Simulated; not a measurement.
The gradient vanishes at this geometry of Si2H6.

```xyz
8

Si     0.0000     0.0000    -1.2951
Si     0.0000     0.0000     1.2951
H      0.0000     1.3488    -1.8849
H      0.0000    -1.3488    -1.8849
H      0.0000     1.3488     1.8849
H      0.0000    -1.3488     1.8849
H      1.1052     0.0000     0.0000
H     -1.1052     0.0000     0.0000
```
Charge 0, spin multiplicity 1.

### Question
Minimum or saddle, according to PBE/def2-TZVP, restricted as run?

### Answer
Saddle of order 4, 981i, 930i, 597i, 463i cm⁻¹. Harmonic wavenumbers (cm⁻¹): 981i, 930i, 597i, 463i, 321, 396 (the lowest ones). The lowest imaginary mode moves mainly H4, H3, H6, H5. Stepping along it and relaxing lowers the energy by 31.5 kcal/mol: the atoms rearrange to a network that is three-dimensional, 8 bonds (2 H with 2 neighbours, 2 Si with 4 neighbours), and the point group is then C2v (saddle of order 2, 679i, 253i cm⁻¹). Further pushes lead 69.5 kcal/mol lower still, to a minimum (three-dimensional, 7 bonds (2 Si with 4 neighbours) [SiH3][SiH3]; D3d).
